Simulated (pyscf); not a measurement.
H₂N–Ge:–Cl [singlet] + H₂ → Cl–GeH: [singlet] + NH₃, a four-centre exchange (singlet surface; Ge–N, H–H broken, Ge–H, H–N formed). Single points on ωB97X-D3(BJ)/def2-SVP structures (PySCF, gas phase). Energies in kcal/mol from the separated reactants.

Small-basis levels: PySCF, no dispersion term, spherical d functions. Cost: rough CPU time at the saddle relative to B3LYP/6-31G*+LANL2DZ, from one job on a shared machine.

```
level                    barrier  reaction energy  cost
-----------------------  -------  ---------------  ----
HF/STO-3G                   58.0            +27.5  0.09
HF/6-31G*+LANL2DZ           48.2            +14.4   0.1
PBE/6-31G*+LANL2DZ          30.3            +22.0     2
B3LYP/3-21G                 37.8            +43.9   1.0
B3LYP/LANL2DZ               36.9            +28.8   0.8
B3LYP/6-311+G**+LANL2DZ     33.2            +15.9     1
B3LYP/def2-SVP              29.3            +17.7     2
ωB97M-D3(BJ)/def2-TZVP      30.7            +17.3     –
```

Against the last row the barrier runs from -1.5 (B3LYP/def2-SVP) to +27.3 kcal/mol (HF/STO-3G). At B3LYP/3-21G this geometry lies under one side, so the entry may be no barrier of that level: it is a single point on another level's saddle. ωB97M-D3(BJ)/def2-TZVP has limits of its own. On the product side the descent ends in an adduct with a Ge–N contact (not fully relaxed), 26.2 kcal/mol under the separated species and 38.1 kcal/mol under the saddle at ωB97X-D3(BJ)/def2-TZVP. What is counted as broken (Ge–N) persists as a longer contact in the product adduct; parting that adduct is a step of its own. At the saddle there is also a short Ge–H contact that neither side keeps. This is the saddle that the search found; another between the same sides may lie lower. In the def2 sets elements up to Kr have no core potential.
